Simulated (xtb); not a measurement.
xtb input (GFN2-xTB):

```bash
xtb mol.xyz --gfn 2 --ohess tight --chrg 0 --uhf 1
```
mol.xyz:
```
7

C     -0.01308804     0.18432658    -0.78657043
Si    -0.02441991     0.16828655     1.09510721
H     -0.01126637    -0.78104289    -1.14243788
H     -0.91274431     0.70835970    -1.19919637
H      0.88615425     0.68231724    -1.21729761
H     -1.23827317    -0.51717119     1.64348520
H      1.18392020    -0.47535127     1.59537589
```

End of the output:

```
   ------------------------------------------------------------------------
       1    147.36    -0.80679 ( 98.69%)    -0.73530 (  1.31%)    -0.80585
   ------------------------------------------------------------------------

   temp. (K)  partition function   enthalpy   heat capacity  entropy
                                   cal/mol     cal/K/mol   cal/K/mol   J/K/mol
 298.15  VIB   2.61                  906.077      7.334      4.942
         ROT  0.885E+04              888.752      2.981     21.041
         INT  0.231E+05             1794.829     10.315     25.983
         TR   0.293E+27             1481.254      4.968     37.330
         TOT                        3276.0833    15.2833    63.3132   264.9025

       T/K    H(0)-H(T)+PV         H(T)/Eh          T*S/Eh         G(T)/Eh
   ------------------------------------------------------------------------
    298.15    0.522077E-02    0.560771E-01    0.300822E-01    0.259950E-01
   ------------------------------------------------------------------------

         :::::::::::::::::::::::::::::::::::::::::::::::::::::
         ::                  THERMODYNAMIC                  ::
         :::::::::::::::::::::::::::::::::::::::::::::::::::::
         :: total free energy          -6.319169683787 Eh   ::
         ::.................................................::
         :: total energy               -6.345164634431 Eh   ::
         :: zero point energy           0.050856330676 Eh   ::
         :: G(RRHO) w/o ZPVE           -0.024861380033 Eh   ::
         :: G(RRHO) contrib.            0.025994950644 Eh   ::
         :::::::::::::::::::::::::::::::::::::::::::::::::::::

optimized geometry written to: xtbopt.xyz

           -------------------------------------------------
          | TOTAL ENERGY               -6.345164634431 Eh   |
          | TOTAL ENTHALPY             -6.289087532750 Eh   |
          | TOTAL FREE ENERGY          -6.319169683787 Eh   |
          | GRADIENT NORM               0.000108214627 Eh/α |
          | HOMO-LUMO GAP               3.146517447416 eV   |
           -------------------------------------------------

------------------------------------------------------------------------
Note: The following floating-point exceptions are signalling: IEEE_DENORMAL
normal termination of xtb
------------------------------------------------------------------------
 total:
 SCF:
 ANC optimizer:
 analytical hessian:
```
